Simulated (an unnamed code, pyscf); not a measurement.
`[CH3][O][SiH3]` → `[SiH2]` [singlet] + `[CH3][OH]`, a 1,1-elimination on the singlet surface: O–Si, H–Si broken, H–O formed. PySCF, gas phase, ωB97X-D3(BJ)/def2-SVP geometries. Wave-function energies: unnamed code, frozen core, RHF or UHF references. In kcal/mol, from the reactant's lowest minimum found.

```json
[
 {"level": "ωB97X-D3(BJ)/def2-TZVP", "barrier": "81.11", "reaction energy": "+81.29"},
 {"level": "PBE0-D3(BJ)/def2-TZVP", "barrier": "75.43", "reaction energy": "+78.63"},
 {"level": "CCSD(T)/cc-pV(D+d)Z", "barrier": "76.23", "reaction energy": "+70.29"},
 {"level": "CCSDT(Q)/cc-pV(D+d)Z", "barrier": "…", "reaction energy": "…"},
 {"level": "CCSD(T)/cc-pV(T+d)Z", "barrier": "78.68", "reaction energy": "+75.60"},
 {"level": "CCSD(T)/cc-pV(Q+d)Z", "barrier": "…", "reaction energy": "+77.28"}
]
```

### Question
What belongs in the gaps?

### Answer

- CCSDT(Q)/cc-pV(D+d)Z, barrier: 75.67
- CCSDT(Q)/cc-pV(D+d)Z, reaction energy: +70.20
- CCSD(T)/cc-pV(Q+d)Z, barrier: 79.30

In cc-pV(D+d)Z, going from CCSD(T) to CCSDT(Q) shifts the barrier by -0.55 and the reaction energy by -0.09 kcal/mol. With HF in the quadruple-zeta basis and the correlation energy extrapolated as X⁻³ from X = 3, 4, CCSD(T) gives 79.50 and +78.09; adding the double-zeta shift gives ΔE‡ = 78.95 and ΔE = +78.00 kcal/mol, without core correlation, relativity or geometry relaxation at these levels. On the product side the descent ends in an adduct with a O–Si contact, 23.93 kcal/mol under the separated species and 23.76 kcal/mol under the saddle at ωB97X-D3(BJ)/def2-TZVP. At ωB97X-D3(BJ), PBE0-D3(BJ) the saddle lies under the separated products, which points to a path from their complex (located at ωB97X-D3(BJ) alone). At CCSD(T) the order is reversed: the saddle lies above the separated products in all three basis sets. What is counted as broken (O–Si) persists as a longer contact in the product adduct; parting that adduct is a step of its own. H₃C–O–SiH₃ lies 23.71 kcal/mol over its isomer H₃C–SiH₂–OH (electronic energy, ωB97M-D3(BJ)). One saddle was located; it need not be the lowest between these sides.
